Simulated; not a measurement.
Input for the program: U-CCSD(T)/cc-pVTZ on NH2 (SMILES [NH2]), 2S+1 = 2, a point of a bond scan (R = 1.388 Å).

Input:
```yaml
crystal:
  periodic: [false, false, false]
  atoms:
    - {symbol: N, position_ang: [-0.00062152, 0.14186962, 0.00000000]}
    - {symbol: H, position_ang: [-1.08523249, -0.72475643, 0.00000000]}
    - {symbol: H, position_ang: [0.80838769, -0.49301171, 0.00000000]}
basis:
  gaussian:
    orbitals: cc-pVTZ
magnetization: {spin_polarized: true, initial_magnetization: 1}
correlation: {method: ccsd_t, electrons: outside_noble_gas}
scf: {omitted_lower_state_checks: [cluster_reference]}
```

It printed:

```
WARN dft: RAYON_NUM_THREADS=1 ignored (pool sized by the plan → 1); use --threads N
Functional definition: HF
these checks for a lower state are left out or cut short: cluster_reference
integrals: 0.03 GiB planned
333 factors; integrals over basis functions are off by at most 1.1e-3 eV
mean field: 0.08 GiB planned
mean field evaluation 1: about -1510.1682 eV, gradient 1.2e1 eV
mean field evaluation 2: about -1510.1687 eV, gradient 1.2e1 eV
mean field evaluation 4: about -1510.9207 eV, gradient 1.6e0 eV
mean field evaluation 8: about -1510.9720 eV, gradient 2.6e-1 eV
mean field evaluation 16: about -1510.9814 eV, gradient 8.8e-7 eV
mean field -1510.98139427 eV, -55.5275420594 hartree, gradient 8.8e-7 eV, S^2 0.846538; 0 other end points of the search recorded, 0 dependent functions left out
1 core orbitals not correlated
reference -1510.98139427 eV, -55.5275420594 hartree; 4, 3 occupied and 53, 54 virtual orbitals, 333 factors
second order -5.05458209 eV of doubles, -0.00000000 eV of singles
coupled cluster: 0.12 GiB planned
cycle   1  -5.40256328 eV  change   -3.5e-1 eV  update   5.9e-2
cycle   2  -5.64956945 eV  change   -2.5e-1 eV  update   3.2e-2
cycle   3  -5.71844151 eV  change   -6.9e-2 eV  update   1.9e-2
cycle   4  -5.72731815 eV  change   -8.9e-3 eV  update   9.1e-3
cycle   5  -5.73072516 eV  change   -3.4e-3 eV  update   3.1e-3
cycle   6  -5.73146861 eV  change   -7.4e-4 eV  update   1.3e-3
cycle   7  -5.73186575 eV  change   -4.0e-4 eV  update   6.2e-4
cycle   8  -5.73209412 eV  change   -2.3e-4 eV  update   2.3e-4
cycle   9  -5.73212621 eV  change   -3.2e-5 eV  update   7.8e-5
cycle  10  -5.73216895 eV  change   -4.3e-5 eV  update   3.6e-5
cycle  11  -5.73216248 eV  change    6.5e-6 eV  update   1.5e-5
cycle  12  -5.73216385 eV  change   -1.4e-6 eV  update   4.9e-6
coupled cluster: 0.12 GiB planned
perturbative correction -0.19201011 eV, -0.0070562414 hartree
Total energy: -1516.90556823 eV, -55.7452514368 hartree
Checks for a lower state left out: cluster_reference
```

The run converged.

Cost: roughly 2.4 core-seconds.
